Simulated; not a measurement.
# C3H6S3 (1,3,5-trithiane): B3LYP/6-31G(d) (Cartesian functions)

What is the energy change on altering one bond length of C3H6S3 (1,3,5-trithiane) at B3LYP/6-31G* (Cartesian functions)? 

The calculation is run with an electronic-structure code.

44 further runs of the same task are left out: 44 set aside as unsound or not needed. Runs told in other sessions of the task aren't counted.

## (1) The structure to begin with

C3H6S3 has 12 atoms, charge 0, and is taken as a singlet. SMILES: `C1SCSCS1`. Geometry: relaxed at PBE0-D4/def2-TZVP. This is one conformer, not always the lowest.

Bond lengths: C1–S2 1.799 Å, S2–C3 1.799 Å, C3–S4 1.799 Å, S4–C5 1.799 Å, C1–S6 1.799 Å, C5–S6 1.799 Å, C1–H7 1.090 Å, C1–H8 1.094 Å, C3–H9 1.094 Å, C3–H10 1.090 Å, C5–H11 1.090 Å, C5–H12 1.094 Å. Some angles: C1–S2–C3 98.7°, S2–C1–S6 116.3°, S2–C3–S4 116.3°, C3–S4–C5 98.7°, S4–C5–S6 116.3°, C1–S6–C5 98.7°, S2–C1–H7 106.4°, S2–C1–H8 109.7°, S6–C1–H7 106.4°, S6–C1–H8 109.7°.

## (2) The energy at B3LYP/6-31G(d) (Cartesian functions)

The input, job.yaml:

```yaml
crystal:
  periodic: [false, false, false]
  atoms:
    - {symbol: C, position_ang: [-1.362140, -0.696780, 0.380560]}
    - {symbol: S, position_ang: [-0.934790, -0.946510, -1.349450]}
    - {symbol: C, position_ang: [0.801340, -0.480180, -1.270060]}
    - {symbol: S, position_ang: [1.146280, 1.238160, -0.862370]}
    - {symbol: C, position_ang: [0.496640, 1.254550, 0.815590]}
    - {symbol: S, position_ang: [-1.275890, 0.995650, 0.985620]}
    - {symbol: H, position_ang: [-2.401310, -1.008780, 0.488250]}
    - {symbol: H, position_ang: [-0.746540, -1.345630, 1.010120]}
    - {symbol: H, position_ang: [1.328610, -1.137870, -0.573110]}
    - {symbol: H, position_ang: [1.210010, -0.647210, -2.267000]}
    - {symbol: H, position_ang: [0.701390, 2.248450, 1.214380]}
    - {symbol: H, position_ang: [1.036410, 0.526140, 1.427480]}
basis:
  gaussian: {orbitals: "6-31G*"}
output: {orbitals: {seedname: orbitals}}
hamiltonian: {xc: {name: B3LYP}}
accuracy: high
```

Command:

```sh
$ dft run job.yaml --threads 1 --pin off --max-ram 3480MiB --events-out events.jsonl --progress --plain --runs-dir runs
```

What it wrote:

```text
Warning: RAYON_NUM_THREADS=1 ignored (pool sized by the plan → 1); use --threads N
Functional definition: B3LYP
  name "B3LYP"
  parameter a0 = 0.2
  parameter ax = 0.72
  parameter ac = 0.81
  exchange = (1 - a0 - ax)*slater_x + ax*b88_x + a0*exact_x
  correlation = (1 - ac)*vwn_rpa_c + ac*lyp_c
2668 factors; integrals over basis functions are off by at most 3.8e-9 eV
mean field evaluation 1: about -35709.9247 eV, gradient 4.3e1 eV
mean field evaluation 2: about -35706.7721 eV, gradient 5.6e1 eV
mean field evaluation 4: about -35714.3119 eV, gradient 6.1e-1 eV
mean field evaluation 8: about -35714.5423 eV, gradient 1.1e-1 eV
mean field evaluation 16: about -35714.5423 eV, gradient 1.8e-5 eV
mean field -35714.54231596 eV, -1312.4852219252 hartree, gradient 9.2e-8 eV, S^2 0.000000; 0 other end points of the search recorded, 0 dependent functions left out
reference -35714.54235455 eV, -1312.4852233434 hartree; 36, 36 occupied and 78, 78 virtual orbitals, 2668 factors
Total energy: -35714.54235455 eV, -1312.4852233434 hartree
```

Wall time 21 s (1 thread of Arm Neoverse V2, shared host); peak memory 0.52 GiB.

## (3) The distorted shape

The input, molecule.yaml:

```yaml
crystal:
  periodic: [false, false, false]
  atoms:
    - {symbol: C, position_ang: [-1.392859, -0.845896, 0.320729]}
    - {symbol: S, position_ang: [-0.965509, -1.095626, -1.409281]}
    - {symbol: C, position_ang: [0.770621, -0.629296, -1.329891]}
    - {symbol: S, position_ang: [1.115561, 1.089044, -0.922201]}
    - {symbol: C, position_ang: [0.465921, 1.105434, 0.755759]}
    - {symbol: S, position_ang: [-1.306609, 0.846534, 0.925789]}
    - {symbol: H, position_ang: [-2.432029, -1.157896, 0.428419]}
    - {symbol: H, position_ang: [-0.777259, -1.494746, 0.950289]}
    - {symbol: H, position_ang: [1.297891, -1.286986, -0.632941]}
    - {symbol: H, position_ang: [1.179291, -0.796326, -2.326831]}
    - {symbol: H, position_ang: [0.701390, 2.248450, 1.214380]}
    - {symbol: H, position_ang: [1.005691, 0.377024, 1.367649]}
basis:
  gaussian:
    orbitals: "6-31G*"
hamiltonian:
  xc: {name: B3LYP}
accuracy: high
output: {orbitals: {seedname: orbitals}}
```

Command:

```sh
$ dft run molecule.yaml --threads 1 --pin off --max-ram 3480MiB --events-out events.jsonl --progress --plain --runs-dir runs
```

What it wrote, shortened:

```text
Warning: RAYON_NUM_THREADS=1 ignored (pool sized by the plan → 1); use --threads N
[... 7 set-up lines as earlier in the session ...]
2676 factors; integrals over basis functions are off by at most 3.8e-9 eV
mean field evaluation 1: about -35709.7757 eV, gradient 4.2e1 eV
mean field evaluation 2: about -35706.3900 eV, gradient 5.6e1 eV
mean field evaluation 4: about -35713.9931 eV, gradient 7.6e-1 eV
mean field evaluation 8: about -35714.2187 eV, gradient 3.4e-1 eV
mean field evaluation 16: about -35714.2190 eV, gradient 4.2e-5 eV
mean field -35714.21900875 eV, -1312.4733406043 hartree, gradient 4.0e-8 eV, S^2 0.000000; 0 other end points of the search recorded, 0 dependent functions left out
reference -35714.21904760 eV, -1312.4733420322 hartree; 36, 36 occupied and 78, 78 virtual orbitals, 2676 factors
Total energy: -35714.21904760 eV, -1312.4733420322 hartree
```

Wall time 19 s (1 thread of Arm Neoverse V2, shared host); peak memory 0.53 GiB.

## (4) Results

At B3LYP/6-31G* (Cartesian functions):

| quantity | value |
| --- | --- |
| first shape: total energy | -1312.48522 Eh |
| first shape: HOMO energy | -6.22 eV |
| first shape: LUMO energy | 0.24 eV |
| first shape: HOMO–LUMO gap | 6.46 eV |
| distorted shape: total energy | -1312.47334 Eh |
| distorted shape: HOMO energy | -6.22 eV |
| distorted shape: LUMO energy | 0.24 eV |
| distorted shape: HOMO–LUMO gap | 6.45 eV |
| energy change with the C5–H11 bond stretched from 1.090 to 1.254 Å | 0.323 eV |

What this shows: With the C5–H11 bond stretched from 1.090 to 1.254 Å the energy rises by 0.32 eV (7.5 kcal/mol). The first shape isn't relaxed at this level, so the change isn't measured from a minimum.
